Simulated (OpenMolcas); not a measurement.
# doublet NH2, step by step

Wanted: a series of 9 runs (ROHF/3-21G, CASSCF(7,6)/3-21G, CASPT2(7,6)/3-21G, CASPT2[IPEA 0](7,6)/3-21G, SC-NEVPT2(7,6)/3-21G, PC-NEVPT2(7,6)/3-21G, MC-PDFT[tPBE](7,6)/3-21G, MRCI(7,6)/3-21G, and more) of doublet NH2. 

Program for the calculation: OpenMolcas 26.06.

## 1. Starting point

NH2 has 3 atoms, charge 0, and is taken as a doublet. SMILES of the parent species: `[NH2-]`. Geometry: relaxed at PBE0-D4/def2-TZVPD. That shape belongs to the parent species and isn't relaxed for this state.

Bond lengths: N1–H2 1.027 Å, N1–H3 1.027 Å. Angles: H2–N1–H3 101.8°.

## 2. A single-point energy at ROHF/3-21G (run 1)

input.xyz

```xyz
3

N      0.342200    -0.203000     0.168700
H      0.125500     0.801200     0.156000
H     -0.467700    -0.598200    -0.324700
```

step1.inp

```
&GATEWAY
BasLib = $CurrDir
Coord = input.xyz
Basis = 3-21G
Group = NoSym
&SEWARD
&SCF
UHF
Spin = 2
PrOrbitals = 1 1
&RASSCF
FileOrb = $Project.UnaOrb
Spin = 2
Nactel = 1 0 0
Inactive = 4
Ras2 = 1
OutOrbitals = Canonical
OrbListing = Nothing
```

The basis set 3-21G is read from a file made from the Basis Set Exchange's data (not shown).

Started as:

```console
$ export MOLCAS_MEM=1860
$ pymolcas step1.inp > step1.log
```

Output:

```text
--- Start Module: gateway ---
[...]
--- Stop Module: gateway /rc=_RC_ALL_IS_WELL_ ---
[...]
      Basis functions           13
[...]
--- Start Module: scf ---
[...]
       Convergence after  10 Iterations
[...]
::    Total SCF energy                                -55.2448379213
[...]
      Total spin, S                                     0.5033458621
[...]
--- Stop Module: scf /rc=_RC_ALL_IS_WELL_ ---
--- Start Module: rasscf ---
[...]
      Number of active orbitals                  1
[...]
      Spin quantum number                      0.5
[...]
      Active orbitals                            1
[...]
      Number of CSFs                             1
[...]
      Number of root(s) required                 1
[...]
      Convergence after  7 iterations
[...]
      printout of CI-coefficients larger than  0.05 for root  1
      energy=     -55.242770
      conf/sym  1     Coeff  Weight
             1  u   1.00000 1.00000
      Natural orbitals and occupation numbers for root  1
      sym 1:   1.000000
      ************************************************************************************************************************
      *                                                    Final results                                                     *
[...]
::    RASSCF root number  1 Total energy:    -55.24276969
[...]
      Total electronic charge=    9.000000
      Total            charge=   -0.000000
[...]
      Dipole Moment (debye):
      Origin of the operator (angstrom)=    0.2776   -0.1647    0.1369
                   X= -1.8185E+00               Y=  1.0788E+00               Z= -8.9650E-01           Total=  2.2966E+00
      Quadrupole Moment (debye*angstrom):
[...]
--- Stop Module: rasscf /rc=_RC_ALL_IS_WELL_ ---
[...]
```

Wall time 2.8 s (1 thread of Intel Xeon Platinum 8259CL at 2.50GHz (Skylake/Cascade Lake), shared host); peak memory 0.37 GiB.

## 3. A single-point energy at CASSCF(7,6)/3-21G (run 2)

input.xyz is that of step 2.

step2.inp

```
* H2N CASSCF
&GATEWAY
BasLib = $CurrDir
Coord = input.xyz
Basis = 3-21G
Group = NoSym
&SEWARD
&RASSCF
FileOrb = $CurrDir/step1.RasOrb
Spin = 2
Nactel = 7 0 0
Inactive = 1
Ras2 = 6
OrbListing = Nothing
```

The basis set 3-21G is read from a file made from the Basis Set Exchange's data (not shown).

Started as:

```console
$ export MOLCAS_MEM=1860
$ pymolcas step2.inp > step2.log
```

Output:

```text
--- Start Module: gateway ---
[...]
--- Stop Module: gateway /rc=_RC_ALL_IS_WELL_ ---
--- Start Module: seward ---
[...]
      Basis functions           13
--- Stop Module: seward /rc=_RC_ALL_IS_WELL_ ---
--- Start Module: rasscf ---
[...]
      Number of active orbitals                  6
[...]
      Spin quantum number                      0.5
[...]
      Active orbitals                            6
[...]
      Number of CSFs                           210
[...]
      Number of root(s) required                 1
[...]
      Convergence after 11 iterations
[...]
      printout of CI-coefficients larger than  0.05 for root  1
      energy=     -55.292797
      conf/sym  111111     Coeff  Weight
             1  222u00  -0.98629 0.97278
            61  202u02  -0.07847 0.00616
            68  ud2uud  -0.08069 0.00651
            72  022u20  -0.06767 0.00458
      Natural orbitals and occupation numbers for root  1
      sym 1:   1.978173   1.973376   1.997159   1.000000   0.024342   0.026950
      ************************************************************************************************************************
      *                                                    Final results                                                     *
[...]
::    RASSCF root number  1 Total energy:    -55.29279739
[...]
      Total electronic charge=    9.000000
      Total            charge=   -0.000000
[...]
      Dipole Moment (debye):
      Origin of the operator (angstrom)=    0.2776   -0.1647    0.1369
                   X= -1.7279E+00               Y=  1.0251E+00               Z= -8.5185E-01           Total=  2.1823E+00
      Quadrupole Moment (debye*angstrom):
[...]
--- Stop Module: rasscf /rc=_RC_ALL_IS_WELL_ ---
[...]
```

Run time: 2.8 s. Hardware: 1 thread of Intel Xeon Platinum 8259CL at 2.50GHz (Skylake/Cascade Lake), shared host; peak memory 0.37 GiB.

Runs 3 to 7 aren't shown in full; the table further down has their settings and results.

## 4. A single-point energy at MRCI(7,6)/3-21G (run 8)

input.xyz is that of step 3.

step8.input

```
>>> EXPORT MOLCAS_PRINT=2
&GATEWAY
BasLib=$CurrDir
Coord=input.xyz
Basis=3-21G
Group=NoSym
&SEWARD
&RASSCF
FileOrb=$CurrDir/step2.RasOrb
Spin=2
Nactel=7 0 0
Inactive=1
Ras2=6
OrbListing=Nothing
&MOTRA
LumOrb
Frozen=1
&GUGA
Electrons=7
Spin=2
Inactive=0
Active=6
CIAll=1
&MRCI
SDCI
```

The basis set 3-21G is read from a file made from the Basis Set Exchange's data (not shown).

Started as:

```console
$ export MOLCAS_MEM=1860
$ pymolcas step8.input > step8.log
```

Output:

```text
--- Start Module: gateway ---
[...]
--- Stop Module: gateway /rc=_RC_ALL_IS_WELL_ ---
[...]
      Basis functions           13
[...]
      Number of active orbitals                  6
[...]
      Spin quantum number                      0.5
[...]
      Active orbitals                            6
[...]
      Number of CSFs                           210
[...]
      Number of root(s) required                 1
[...]
      Convergence after  5 iterations
[...]
      printout of CI-coefficients larger than  0.05 for root  1
      energy=     -55.292797
      conf/sym  111111     Coeff  Weight
             1  222u00  -0.98630 0.97278
            61  202u02  -0.07846 0.00616
            68  ud2uud  -0.08068 0.00651
            72  022u20  -0.06766 0.00458
      Natural orbitals and occupation numbers for root  1
      sym 1:   1.978177   1.973380   1.997161   1.000000   0.024338   0.026944
      ************************************************************************************************************************
      *                                                    Final results                                                     *
[...]
::    RASSCF root number  1 Total energy:    -55.29279739
[...]
      Dipole Moment (debye):
      Origin of the operator (angstrom)=    0.2776   -0.1647    0.1369
                   X= -1.7280E+00               Y=  1.0251E+00               Z= -8.5190E-01           Total=  2.1824E+00
      Quadrupole Moment (debye*angstrom):
[...]
      *** WARNING: Default frozen orbitals is overwritten by user input.
      *** Default values:   1
[...]
--- Start Module: guga ---
[...]
--- Stop Module: guga /rc=_RC_ALL_IS_WELL_ ---
--- Start Module: mrci ---
[...]
       (But an ACPF correction will be computed)
       USE THE DEFAULT ACPF G-VALUE GFAC=  0.28571428571428570
[...]
                      CI ENERGY:   -55.34240240
[...]
                ACPF CORRECTION:    -0.00054757
[...]
      Total electronic charge=    9.000000
      Total            charge=   -0.000000
[...]
     ACPF CORRECTION:     -0.00054757
[...]
  CI State   1     Total energy:    -55.34240240     QDav:     -0.00076999     QACPF:     -0.00054757
[...]
--- Stop Module: mrci /rc=_RC_ALL_IS_WELL_ ---
[...]
```

Run time: 3 s. Hardware: 1 thread of Intel Xeon Platinum 8259CL at 2.50GHz (Skylake/Cascade Lake), shared host; peak memory 0.37 GiB.

## 5. The energy at MRACPF(7,6)/3-21G (run 9)

input.xyz is that of step 4.

step9.input

```
* H2N MR-ACPF

&GATEWAY
 BasLib=$CurrDir
 Coord=input.xyz
 Basis=3-21G
 Group=NoSym

&SEWARD

&RASSCF
 FileOrb=$CurrDir/step2.RasOrb
 Spin=2
 Nactel=7 0 0
 Inactive=1
 Ras2=6
 OrbListing=Nothing

&MOTRA
 LumOrb
 Frozen=1

&GUGA
 Electrons=7
 Spin=2
 Inactive=0
 Active=6
 CIAll=1

&MRCI
 ACPF
```

The basis set 3-21G is read from a file made from the Basis Set Exchange's data (not shown).

Started as:

```console
$ export MOLCAS_MEM=1860
$ pymolcas step9.input > step9.log
```

Output:

```text
--- Start Module: gateway ---
[...]
--- Stop Module: gateway /rc=_RC_ALL_IS_WELL_ ---
[...]
      Basis functions           13
[...]
      Number of active orbitals                  6
[...]
      Spin quantum number                      0.5
[...]
      Active orbitals                            6
[...]
      Number of CSFs                           210
[...]
      Number of root(s) required                 1
[...]
      Convergence after  5 iterations
[...]
      printout of CI-coefficients larger than  0.05 for root  1
      energy=     -55.292797
      conf/sym  111111     Coeff  Weight
             1  222u00  -0.98630 0.97278
            61  202u02  -0.07846 0.00616
            68  ud2uud  -0.08068 0.00651
            72  022u20  -0.06766 0.00458
      Natural orbitals and occupation numbers for root  1
      sym 1:   1.978177   1.973380   1.997161   1.000000   0.024338   0.026944
      ************************************************************************************************************************
      *                                                    Final results                                                     *
[...]
::    RASSCF root number  1 Total energy:    -55.29279739
[...]
      Dipole Moment (debye):
      Origin of the operator (angstrom)=    0.2776   -0.1647    0.1369
                   X= -1.7280E+00               Y=  1.0251E+00               Z= -8.5190E-01           Total=  2.1824E+00
      Quadrupole Moment (debye*angstrom):
[...]
      *** WARNING: Default frozen orbitals is overwritten by user input.
      *** Default values:   1
[...]
--- Start Module: guga ---
[...]
--- Stop Module: guga /rc=_RC_ALL_IS_WELL_ ---
--- Start Module: mrci ---
[...]
       USE THE DEFAULT ACPF G-VALUE GFAC=  0.28571428571428570
[...]
    MR ACPF CALCULATION.
[...]
            REFERENCE CI ENERGY:   -55.29279739
[...]
        ACPF CORRELATION ENERGY:    -0.05015931
                    ACPF ENERGY:   -55.34295671
[...]
      Total electronic charge=    9.000000
      Total            charge=   -0.000000
[...]
  ACPF State   1     Total energy:    -55.34295671
[...]
--- Stop Module: mrci /rc=_RC_ALL_IS_WELL_ ---
[...]
```

It took 3 s on 1 thread of Intel Xeon Platinum 8259CL at 2.50GHz (Skylake/Cascade Lake), shared host; peak memory 0.37 GiB.

## 6. Overview of the runs

```csv
run,level,active rule,inactive,energy (Eh),dipole moment (D) of the reference,wall time
1,ROHF/3-21G,–,–,-55.242770,2.30,2.8 s
2,"CASSCF(7,6)/3-21G",full valence,1,-55.292797,2.18,2.8 s
3,"CASPT2(7,6)/3-21G",full valence,1,-55.336623,2.18,2.5 s
4,"CASPT2[IPEA 0](7,6)/3-21G",full valence,1,-55.337324,2.18,2.6 s
5,"SC-NEVPT2(7,6)/3-21G",full valence,1,-55.334727,2.18,2.5 s
6,"PC-NEVPT2(7,6)/3-21G",full valence,1,-55.335456,2.18,2.5 s
7,"MC-PDFT[tPBE](7,6)/3-21G",full valence,1,-55.469406,2.18,2.6 s
8,"MRCI(7,6)/3-21G",full valence,1,-55.342402,2.18,3 s
9,"MRACPF(7,6)/3-21G",full valence,1,-55.342957,2.18,3 s
```

## 7. Summary of results

| quantity | value |
| --- | --- |
| run 9, MRACPF(7,6)/3-21G: total energy | -55.34296 Eh |
| run 9, MRACPF(7,6)/3-21G: dipole moment (CASSCF density) | 2.18 D |

Below the ROHF energy at the same shape and in the same basis (3-21G): CASSCF(7,6) -50.0 mEh; CASPT2(7,6) -93.9 mEh; CASPT2[IPEA 0](7,6) -94.6 mEh; SC-NEVPT2(7,6) -92.0 mEh; PC-NEVPT2(7,6) -92.7 mEh; MRCI(7,6) -99.6 mEh. Active-space methods hold only the correlation inside their space unless a perturbation or CI step follows. All runs together took 24 s, the longest 3 s.
